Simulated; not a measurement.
# Molecular dynamics of CH4F

The input (input.yaml):

```yaml
crystal:
  periodic: [false, false, false]
  atoms:
    - { symbol: H, position_ang: [0.302, 0.5343, 0.71] }
    - { symbol: C, position_ang: [-0.2294, -0.2082, -0.3494] }
    - { symbol: F, position_ang: [0.7008, -1.1457, -0.6411] }
    - { symbol: H, position_ang: [0.7148, 1.0258, 1.4507] }
    - { symbol: H, position_ang: [-0.3522, 0.4727, -1.1852] }
    - { symbol: H, position_ang: [-1.136, -0.679, 0.0151] }
magnetization:
  spin_polarized: true
  initial_magnetization: 1
basis:
  gaussian: { orbitals: "6-31G*" }
hamiltonian:
  xc: revpbe
md:
  timestep: 0.5
  n_steps: 150
  ensemble: nve
  temperature: 300.0
  initial_velocities: maxwell_boltzmann
  seed: 151888
```

Run as:

```bash
$ dft run input.yaml --threads 1 --pin off --max-ram 2048MiB --backend cpu --events-out ev --progress --plain --runs-dir out
```

It starts from a rough guess of a transition structure, not a stationary point.

Output, in part (one step line in 6, the closing report, with atoms numbered from 0):

```
md step     0: t =     0.00 fs  T =   300.0 K  F+E_penalty+E_count = -3814.32729973 eV  E_kin = 0.155112 eV  conserved = -3814.17218774 eV  (25 SCF iters)
md step     6: t =     3.00 fs  T =   300.3 K  F+E_penalty+E_count = -3814.32750859 eV  E_kin = 0.155248 eV  conserved = -3814.17226092 eV  (28 SCF iters)
md step    12: t =     6.00 fs  T =   142.6 K  F+E_penalty+E_count = -3814.24554687 eV  E_kin = 0.073747 eV  conserved = -3814.17179950 eV  (29 SCF iters)
md step    18: t =     9.00 fs  T =   126.4 K  F+E_penalty+E_count = -3814.23741505 eV  E_kin = 0.065365 eV  conserved = -3814.17205023 eV  (29 SCF iters)
md step    24: t =    12.00 fs  T =   169.8 K  F+E_penalty+E_count = -3814.25961316 eV  E_kin = 0.087805 eV  conserved = -3814.17180799 eV  (29 SCF iters)
md step    30: t =    15.00 fs  T =   351.4 K  F+E_penalty+E_count = -3814.35382334 eV  E_kin = 0.181713 eV  conserved = -3814.17211034 eV  (28 SCF iters)
md step    36: t =    18.00 fs  T =   500.7 K  F+E_penalty+E_count = -3814.43090941 eV  E_kin = 0.258895 eV  conserved = -3814.17201418 eV  (28 SCF iters)
md step    42: t =    21.00 fs  T =   645.0 K  F+E_penalty+E_count = -3814.50596799 eV  E_kin = 0.333491 eV  conserved = -3814.17247704 eV  (29 SCF iters)
md step    48: t =    24.00 fs  T =   680.8 K  F+E_penalty+E_count = -3814.52384536 eV  E_kin = 0.351990 eV  conserved = -3814.17185540 eV  (28 SCF iters)
md step    54: t =    27.00 fs  T =   812.0 K  F+E_penalty+E_count = -3814.59155565 eV  E_kin = 0.419833 eV  conserved = -3814.17172297 eV  (29 SCF iters)
md step    60: t =    30.00 fs  T =  1030.1 K  F+E_penalty+E_count = -3814.70490713 eV  E_kin = 0.532585 eV  conserved = -3814.17232246 eV  (30 SCF iters)
md step    66: t =    33.00 fs  T =  1108.8 K  F+E_penalty+E_count = -3814.74574260 eV  E_kin = 0.573295 eV  conserved = -3814.17244800 eV  (28 SCF iters)
md step    72: t =    36.00 fs  T =  1060.1 K  F+E_penalty+E_count = -3814.72055164 eV  E_kin = 0.548130 eV  conserved = -3814.17242194 eV  (29 SCF iters)
md step    78: t =    39.00 fs  T =   941.3 K  F+E_penalty+E_count = -3814.65815856 eV  E_kin = 0.486668 eV  conserved = -3814.17149022 eV  (24 SCF iters)
md step    84: t =    42.00 fs  T =  1043.1 K  F+E_penalty+E_count = -3814.71141073 eV  E_kin = 0.539334 eV  conserved = -3814.17207692 eV  (29 SCF iters)
md step    90: t =    45.00 fs  T =  1137.0 K  F+E_penalty+E_count = -3814.76013915 eV  E_kin = 0.587864 eV  conserved = -3814.17227564 eV  (28 SCF iters)
md step    96: t =    48.00 fs  T =  1142.5 K  F+E_penalty+E_count = -3814.76321391 eV  E_kin = 0.590730 eV  conserved = -3814.17248412 eV  (29 SCF iters)
md step   102: t =    51.00 fs  T =  1032.3 K  F+E_penalty+E_count = -3814.70581123 eV  E_kin = 0.533748 eV  conserved = -3814.17206330 eV  (29 SCF iters)
md step   108: t =    54.00 fs  T =   976.2 K  F+E_penalty+E_count = -3814.67624675 eV  E_kin = 0.504711 eV  conserved = -3814.17153616 eV  (29 SCF iters)
md step   114: t =    57.00 fs  T =  1101.3 K  F+E_penalty+E_count = -3814.74171753 eV  E_kin = 0.569404 eV  conserved = -3814.17231314 eV  (29 SCF iters)
md step   120: t =    60.00 fs  T =  1118.3 K  F+E_penalty+E_count = -3814.75042684 eV  E_kin = 0.578188 eV  conserved = -3814.17223889 eV  (29 SCF iters)
md step   126: t =    63.00 fs  T =  1104.7 K  F+E_penalty+E_count = -3814.74373746 eV  E_kin = 0.571182 eV  conserved = -3814.17255506 eV  (27 SCF iters)
md step   132: t =    66.00 fs  T =   995.1 K  F+E_penalty+E_count = -3814.68630272 eV  E_kin = 0.514516 eV  conserved = -3814.17178661 eV  (29 SCF iters)
md step   138: t =    69.00 fs  T =   989.3 K  F+E_penalty+E_count = -3814.68331958 eV  E_kin = 0.511518 eV  conserved = -3814.17180151 eV  (29 SCF iters)
md step   144: t =    72.00 fs  T =  1029.9 K  F+E_penalty+E_count = -3814.70455594 eV  E_kin = 0.532520 eV  conserved = -3814.17203552 eV  (28 SCF iters)
md step   150: t =    75.00 fs  T =  1110.7 K  F+E_penalty+E_count = -3814.74670312 eV  E_kin = 0.574268 eV  conserved = -3814.17243493 eV  (26 SCF iters)
Total energy: -3814.74673151 eV, -140.1893566549 hartree
Atom 0 at     2.503935     1.908812     3.367618 Å, force    -0.014275     0.207534     0.177808 eV/Å
Atom 1 at    -0.511483    -0.446750    -0.746106 Å, force     0.883102    -1.236924     0.665307 eV/Å
Atom 2 at     0.689645    -1.107580    -0.612808 Å, force    -0.416371     0.365453     0.060708 eV/Å
Atom 3 at     2.466745     2.481042     3.859257 Å, force     0.014021    -0.207693    -0.178119 eV/Å
Atom 4 at    -0.525140     0.166051    -1.623515 Å, force    -0.274860     0.628820    -0.676563 eV/Å
Atom 5 at    -1.345479    -1.078081    -0.418981 Å, force    -0.191617     0.242809    -0.049141 eV/Å
Dipole moment:    -0.225999     0.048637    -0.106765 e Å
```

The run went to its last step. The conserved energy stayed within 0.12 meV per atom of its start (net change -0.041 meV per atom), so the integration is sound. The system heated up, since it started high on the potential surface and ran downhill. A run of 0.075 ps of so small a system gives no equilibrium averages.

The step under study would form H1–H4 and break H1–C2. These pairs go: H1–H4 0.98 → 0.76 Å, H1–C2 1.40 → 5.62 Å. In the last frame they stand as after the step (other bonds may differ from the relaxed reactants and products). It ends as CH2F + H2. Pairs count as bonded within 1.25 times the sum of covalent radii (0.12 Å more for H–H).

Last frame:

```xyz
6
Properties=species:S:1:pos:R:3
H 2.504 1.909 3.368
C -0.511 -0.447 -0.746
F 0.690 -1.108 -0.613
H 2.467 2.481 3.859
H -0.525 0.166 -1.623
H -1.345 -1.078 -0.419
```

The run took 2.1 min on 1 thread of Arm Neoverse V2, on a shared host, peak memory 0.091 GiB.
